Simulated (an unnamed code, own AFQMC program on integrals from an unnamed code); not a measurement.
**Atomization energy of ScCH3ClOF, singlet**

```xyz
8

C    -0.7377   -0.7161    1.0743
O    -0.0513   -0.0384    0.0808
Sc    0.8581    0.7598   -1.2905
F     1.2876   -0.2737   -2.7261
Cl    1.4488    2.9920   -1.2237
H    -1.7311   -0.2653    1.2469
H    -0.1863   -0.6810    2.0307
H    -0.8881   -1.7772    0.8076
```

Atoms in their ground-state spins without spin–orbit coupling (mostly on UHF) minus the molecule (RHF), without zero-point energy. The geometry is a stationary point, not shown to be a minimum.

Basis def2-SVP. Only valence electrons are correlated. Integrals, coupled cluster, full CI and functionals: unnamed code; the random walks run on the same integrals in our own AFQMC program. ph-AFQMC/CISD is guided by a CISD state made of CCSD amplitudes; releasing the constraint for a short imaginary time cuts its bias at the price of noise, slowly where states lie close. Uncertainties: one standard error, sampling alone. The metal's outer-core s and p shells are frozen, which shifts wave-function levels against functionals. The errors of all members are added in quadrature.

No full CI on the walks' own integrals is used here. The released AFQMC energy serves as the reference, which it does only where one determinant dominates, the energy is flat over the last release times and near the phaseless one (40 meV or 2 meV an electron, half that with transition metals). On small molecules, where full CI could be run and the noise was under 10 meV, such values lay within 10 meV of it in 19 cases of 20, a flattering rate, since the rule was set on those same cases; what remains of the bias isn't in the error bar. Each member takes its own surest rung, up to full CI.

Errors are counted within def2-SVP, not against nature.

Cautions: no relativity below Rb; outer-core shells of the metal frozen; ScCH₃ClOF (singlet): the released value is read at 0.80 1/Eh with a noise of 12 meV, more than in the cases checked, later times being too noisy (meV from the phaseless value at times in 1/Eh: 10 ± 10 at 0.24, 15 ± 13 at 0.48, 13 ± 12 at 0.80, -16 ± 22 at 1.20), released reference can be 30 meV off for metals.

Reference (AFQMC with the constraint released): 739.4 ± 0.3 kcal/mol.

| level | atomization energy (kcal/mol) | error against released AFQMC (kcal/mol) |
| --- | --- | --- |
| HF | 575.2 | -164.2 ± 0.3 |
| MP2 | 757.9 | 18.5 ± 0.3 |
| CCSD | 729.5 | -9.9 ± 0.3 |
| CCSD(T) | 738.3 | -1.1 ± 0.3 |
| ph-AFQMC/CISD | 740.1 ± 0.2 | 0.7 ± 0.3 |

Correlation beyond CCSD(T) adds 1.1 ± 0.3 kcal/mol. The perturbative (T) step is worth +8.8 kcal/mol.

Released energies are given only where the last usable release times agree within the noise; a slower fall can still hide under it.

Cost (inputs of 8 atoms), wall time on AMD EPYC 7R13 (Zen 3): CCSD(T)/def2-SVP in the unnamed code, 4.4 s on one NVIDIA H100 GPU, with one thread. The hosts and some GPUs were shared, and the unnamed code was a development build.
